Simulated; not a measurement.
Born–Oppenheimer molecular dynamics of C₂H₄OS (8 atoms, charge 0, multiplicity 1). It starts at the highest image of a converged band, a first-order saddle point between two minima.

Level of theory: RKS PBE-D4/def2-SVP.

```json
{"ensemble": "NVE (velocity Verlet)", "time step": "0.5 fs", "steps asked": "200", "starting velocities drawn for": "100 K", "seed": "10403"}
```

First frame:

```xyz
8
Properties=species:S:1:pos:R:3
S -1.660 0.648 -0.565
C 0.118 0.441 -0.402
C 0.825 -0.835 -0.148
O 0.579 0.517 1.004
H -1.992 -0.502 0.089
H 0.595 1.204 -1.050
H 1.539 0.073 0.821
H 0.089 -1.603 0.195
```

Q: What does the run give?

A: The run went to its last step.

| Quantity | Value |
| --- | --- |
| steps done | 200 |
| time covered | 100 fs |
| mean temperature over the second half | 157 K |
| spread of the potential energy over the second half | 5.1 meV per atom |
| mean potential energy of the second half above the start | -5.5 meV per atom |

The conserved energy stayed within 0.037 meV per atom of its start (net change 0.0042 meV per atom), so the integration is sound. The system heated up, since it started high on the potential surface and ran downhill. A run of 0.1 ps of so small a system gives no equilibrium averages. The orbitals stay closed-shell, which can raise the energy where a bond breaks towards radicals; this wasn't checked here.

Q: What happens to the structure?

A: The step under study would form O4–H7 and break C3–H7. These pairs go: O4–H7 1.07 → 0.98 Å, C3–H7 1.51 → 2.18 Å. In the last frame they stand as after the step (other bonds may differ from the relaxed reactants and products). It ends as one piece, C2H4OS. Pairs count as bonded within 1.25 times the sum of covalent radii (0.12 Å more for H–H). The details hang on the random start.

Q: How do temperature and energy run in time?

A: 
```
time (fs)  T (K)  potential energy less start (eV)  conserved less start (meV/atom)
      0.0    100                             0.000                             0.00
      8.0     71                             0.023                             0.03
     16.0    217                            -0.091                             0.01
     24.0    237                            -0.106                             0.01
     32.0    113                            -0.010                             0.02
     40.0    119                            -0.014                             0.01
     48.0    225                            -0.097                             0.01
     56.0    180                            -0.062                             0.01
     64.0     81                             0.015                             0.02
     72.0    160                            -0.047                             0.01
     80.0    226                            -0.098                             0.01
     88.0    134                            -0.026                             0.02
     96.0    132                            -0.024                             0.01
```

Run time: 6 min on 1 thread of Arm Neoverse V2 (shared host), peak memory 0.25 GiB.
